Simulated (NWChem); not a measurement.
acetic acid (C2H4O2); SMILES CC(=O)O

Results from NWChem. Pople sets run with spherical d functions. Level B3LYP/6-31G*: optimisations from one semi-empirical or force-field start; each run changes one setting, and all end within 0.3 mHa of each other. One conformer.

```json
[
 {"setting": "redundant internal coordinates, default thresholds", "optimisation steps": "3"},
 {"setting": "loose thresholds", "optimisation steps": "3"},
 {"setting": "tight thresholds", "optimisation steps": "7"},
 {"setting": "Cartesian coordinates", "optimisation steps": "8"}
]
```
